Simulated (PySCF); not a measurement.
Gas-phase reaction: C4H8 (1-butene) = 2 C2H2 (acetylene) + 2 H2

Energies from PySCF (xtb for GFN2), thermal terms from the rigid-rotor harmonic-oscillator model, ideal gas at 1 bar. Table values come from the NASA 1993 polynomials. † marks an energy on the PBE0/def2-TZVP geometry and frequencies; other levels use their own. MP2 freezes the core. All species are closed-shell singlets. MP2 isn't extrapolated to the basis-set limit.

Levels: a) r2SCAN/def2-TZVP†; b) M06-2X/def2-TZVP†; c) GFN2-xTB; d) MP2/def2-SVP†; e) PBE/def2-SVP.

Question: Order the levels by the distance of their ΔH°(298 K) from the table for this reaction, closest first.

Answer: b (+9 kJ), d (+25 kJ), a (+39 kJ), c (+62 kJ), e (+77 kJ)

The table gives 457 kJ. The order holds for this reaction alone, and for the 1993 entries, some of which have been revised since.
